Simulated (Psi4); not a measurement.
# BPH3Cl (SMILES PBCl) at B3LYP/6-31G(d) (spherical functions)

What is the vertical ionisation energy of BPH3Cl at B3LYP/6-31G* (spherical functions)? 

The results are computed with Psi4 1.11.

2 further runs of the same task are left out: 2 set aside as unsound or not needed.

## Step 1: The structure to begin with

BPH3Cl: 6 atoms, total charge 0, spin state singlet. SMILES: `PBCl`. The coordinates come from a GFN2-xTB relaxation. This is one conformer, not always the lowest.

Bond lengths: P1–B2 1.884 Å, B2–Cl3 1.695 Å, P1–H4 1.380 Å, P1–H5 1.379 Å, B2–H6 1.173 Å. Angles: P1–B2–Cl3 120.0°, P1–B2–H6 120.9°, Cl3–B2–H6 118.6°, B2–P1–H4 100.2°, B2–P1–H5 98.8°, H4–P1–H5 96.0°.

## Step 2: The energy at B3LYP/6-31G(d) (spherical functions)

File job.json:

```json
{
 "schema_name": "qcschema_input",
 "schema_version": 1,
 "molecule": {
  "schema_name": "qcschema_molecule",
  "schema_version": 2,
  "symbols": ["P", "B", "Cl", "H", "H", "H"],
  "geometry": [-0.71403302, 0.97668605, -1.79238633, 1.25746156, -0.52897214, 0.76182419, 1.26573856, -3.71293389, 1.11408804, -2.89288724, -0.44081641, -1.58920298, -1.59946419, 3.02970341, -0.4519469, 2.68318433, 0.67631408, 1.95762398],
  "molecular_charge": 0,
  "molecular_multiplicity": 1,
  "fix_symmetry": "c1"
 },
 "driver": "energy",
 "model": {
  "method": "b3lyp",
  "basis": "6-31G*"
 },
 "keywords": {
  "reference": "rks",
  "puream": true,
  "e_convergence": 1e-09,
  "d_convergence": 1e-08,
  "scf_type": "pk",
  "dft_radial_points": 99,
  "dft_spherical_points": 590,
  "scf_properties": ["WIBERG_LOWDIN_INDICES", "QUADRUPOLE", "MULLIKEN_CHARGES"]
 }
}
```

The run is started by

```bash
psi4 --qcschema job.json -n 1 --memory 1600MB
```

stdout:

```text
[...]
  Running in c1 symmetry.
[...]
  Nuclear repulsion =  119.275925662649954
[...]
  Multiplicity = 1
[...]
  Nalpha       = 20
  Nbeta        = 20
[...]
    Number of basis functions: 56
[...]
   @RKS iter   1:  -828.15366039885794   -1.43626e-01   5.33080e-03 ADIIS/DIIS
[...]
   @RKS iter  11:  -828.22175895144278   -4.54747e-13   3.92988e-09 DIIS
[...]
    Orbital Energies [Eh]
    ---------------------
    Doubly Occupied:
       1A   -101.536253     2A    -77.053832     3A     -9.471285
       4A     -7.231265     5A     -7.227241     6A     -7.224456
       7A     -6.801863     8A     -6.546857     9A     -4.708356
      10A     -4.706872    11A     -4.703864    12A     -0.859127
      13A     -0.662592    14A     -0.506090    15A     -0.433391
      16A     -0.391458    17A     -0.384090    18A     -0.364866
      19A     -0.310983    20A     -0.265221
[...]
  @RKS Final Energy:  -828.22175895144278
   => Energetics <=
    Nuclear Repulsion Energy =            119.2759256626499536
    One-Electron Energy =               -1379.6529384452044269
    Two-Electron Energy =                 477.8974942857440169
    DFT Exchange-Correlation Energy =     -45.7422404546324231
    Empirical Dispersion Energy =           0.0000000000000000
    VV10 Nonlocal Energy =                  0.0000000000000000
    Total Energy =                       -828.2217589514428937
[...]
 Multipole Moments:
 ------------------------------------------------------------------------------------
     Multipole            Electronic (a.u.)      Nuclear  (a.u.)        Total (a.u.)
 ------------------------------------------------------------------------------------
 L = 1.  Multiply by 2.5417464519 to convert [e a0] to [Debye]
 Dipole X            :          1.5479089           -1.8028501           -0.2549412
 Dipole Y            :         -2.9881890            3.2255943            0.2374053
 Dipole Z            :          0.2828349           -0.0916376            0.1911973
 Magnitude           :                                                    0.3973823
 L = 2.  Multiply by 1.3450342976 to convert [e a0^2] to [Debye ang]
 Quadrupole XX       :        -78.8597076           55.1561779          -23.7035297
 Quadrupole XY       :         77.0219674          -77.2966062           -0.2746388
[...]
  Mulliken Charges: (a.u.)
   Center  Symbol    Alpha    Beta     Spin     Total
       1     P     7.53024  7.53024  0.00000 -0.06048
       2     B     2.49944  2.49944  0.00000  0.00111
       3    CL     8.53848  8.53848  0.00000 -0.07695
       4     H     0.47432  0.47432  0.00000  0.05137
       5     H     0.47819  0.47819  0.00000  0.04363
       6     H     0.47934  0.47934  0.00000  0.04132
   Total alpha = 20.00000, Total beta = 20.00000, Total charge =  0.00000
  Wiberg Bond Indices using Orthogonal Lowdin Orbitals:
[...]
```

The result, in JSON:

```text
{
 "driver": "energy",
 "model": {
  "method": "b3lyp",
  "basis": "6-31G*"
 },
 "success": true,
 "return_result": -828.2217589514428,
 "properties": {
  "calcinfo_nbasis": 56,
  "calcinfo_nmo": 56,
  "calcinfo_nalpha": 20,
  "calcinfo_nbeta": 20,
  "calcinfo_natom": 6,
  "nuclear_repulsion_energy": 119.27592566264995,
  "return_energy": -828.2217589514428,
  "scf_one_electron_energy": -1379.6529384452044,
  "scf_two_electron_energy": 477.897494285744,
  "scf_xc_energy": -45.74224045463242,
  "scf_dipole_moment": [-0.2549412350872866, 0.23740531107118334, 0.1911972844935872],
  "scf_total_energy": -828.2217589514428,
  "scf_iterations": 11
 }
}
```

Run time: 5.7 s. Hardware: 1 thread of Intel Xeon 6975P-C (Granite Rapids), shared host; peak memory 0.7 GiB.

## Step 3: The doublet cation: energy and forces at UB3LYP/6-31G(d) (spherical functions)

File run_ase.py:

```python
import numpy as np
from ase.calculators.psi4 import Psi4
from ase import Atoms

atoms = Atoms(['P', 'B', 'Cl', 'H', 'H', 'H'], positions=[
    [-0.377850, 0.516840, -0.948490],
    [0.665420, -0.279920, 0.403140],
    [0.669800, -1.964800, 0.589550],
    [-1.530850, -0.233270, -0.840970],
    [-0.846400, 1.603250, -0.239160],
    [1.419880, 0.357890, 1.035930],
])
calc = Psi4(atoms=atoms, method='b3lyp', basis='6-31G*', memory='1600MB', num_threads=1, charge=1, multiplicity=2, label='psi4-calc', reference='uks')
calc.psi4.set_options({'puream': True, 'e_convergence': 1e-09, 'd_convergence': 1e-08, 'scf_type': 'pk', 'dft_radial_points': 99, 'dft_spherical_points': 590, 'maxiter': 200})
atoms.calc = calc

forces = atoms.get_forces()
print(f'energy: {atoms.get_potential_energy():.6f} eV')
print('forces / eV A^-1')
print(np.round(forces, 5))
```

The run is started by

```bash
python run_ase.py
```

psi4-calc.dat:

```text
[...]
  Running in c1 symmetry.
[...]
  Nuclear repulsion =  119.275925612600176
[...]
  Multiplicity = 2
[...]
  Nalpha       = 20
  Nbeta        = 19
[...]
    Number of basis functions: 56
[...]
   @UKS iter   1:  -827.83940080899583    1.70634e-01   3.28397e-03 DIIS/ADIIS
[...]
   @UKS iter  14:  -827.86575475744735   -5.68434e-13   7.39450e-09 DIIS
[...]
   @S^2 Observed:                7.569134008E-01
[...]
    Orbital Energies [Eh]
    ---------------------
    Alpha Occupied:
       1A   -101.777875     2A    -77.349777     3A     -9.710608
       4A     -7.470305     5A     -7.468015     6A     -7.464121
       7A     -7.049752     8A     -6.841067     9A     -5.006114
      10A     -4.999645    11A     -4.998262    12A     -1.092019
      13A     -0.935460    14A     -0.740766    15A     -0.675490
      16A     -0.637494    17A     -0.622213    18A     -0.596859
      19A     -0.560933    20A     -0.533409
    Alpha Virtual:
      21A     -0.293840    22A     -0.206708    23A     -0.184958
      24A     -0.100118    25A     -0.094936    26A     -0.038650
[...]
  @UKS Final Energy:  -827.86575475744735
   => Energetics <=
    Nuclear Repulsion Energy =            119.2759256126001759
    One-Electron Energy =               -1369.5234751942216462
    Two-Electron Energy =                 467.8639395157747458
    DFT Exchange-Correlation Energy =     -45.4821446916005385
    Empirical Dispersion Energy =           0.0000000000000000
    VV10 Nonlocal Energy =                  0.0000000000000000
    Total Energy =                       -827.8657547574473483
[...]
 Multipole Moments:
 ------------------------------------------------------------------------------------
     Multipole            Electronic (a.u.)      Nuclear  (a.u.)        Total (a.u.)
 ------------------------------------------------------------------------------------
 L = 1.  Multiply by 2.5417464519 to convert [e a0] to [Debye]
 Dipole X            :          1.2078824           -1.8028501           -0.5949677
 Dipole Y            :         -1.9815763            3.2255943            1.2440180
 Dipole Z            :         -0.4106269           -0.0916376           -0.5022645
 Magnitude           :                                                    1.4675956
[...]
  -Total Gradient:
     Atom            X                  Y                   Z
    ------   -----------------  -----------------  -----------------
       1        0.009754646889    -0.006115624342     0.001725182031
       2       -0.034667096158     0.024667151533    -0.007736539657
       3        0.005322899956     0.004536311605    -0.001286879250
       4        0.015484014093     0.010573911275     0.011962932904
       5        0.003334029775    -0.021414795680     0.000665309101
       6        0.000774226593    -0.012256193871    -0.005331374155
[...]
```

Standard output:

```text
energy: -22527.374629 eV
forces / eV A^-1
[[-0.5016   0.31448 -0.08871]
 [ 1.78265 -1.26844  0.39783]
 [-0.27371 -0.23327  0.06617]
 [-0.79622 -0.54373 -0.61516]
 [-0.17144  1.10119 -0.03421]
 [-0.03981  0.63024  0.27415]]
```

Run time: 12 s. Hardware: 1 thread of Intel Xeon 6975P-C (Granite Rapids), shared host; peak memory 0.71 GiB.

## Step 4: Summary of results

At B3LYP/6-31G* (spherical functions):

```
                                          quantity          value
                      singlet BPH3Cl: total energy  -828.22176 Eh
                     singlet BPH3Cl: dipole moment         1.01 D
                       singlet BPH3Cl: HOMO energy       -7.22 eV
                       singlet BPH3Cl: LUMO energy       -1.61 eV
                     singlet BPH3Cl: HOMO–LUMO gap        5.60 eV
                      doublet cation: total energy  -827.86575 Eh
doublet cation: HOMO energy (highest over α and β)      -14.45 eV
 doublet cation: LUMO energy (lowest over α and β)      -12.13 eV
                              doublet cation: ⟨S²⟩          0.757
          doublet cation: largest force on an atom     2.224 eV/Å
vertical ionisation energy (to the doublet cation)       9.687 eV
```

**Reading.** Removing an electron at fixed nuclei costs 9.69 eV (223 kcal/mol). The negative HOMO energy of the first species, 7.22 eV, lies 2.47 eV below that difference.
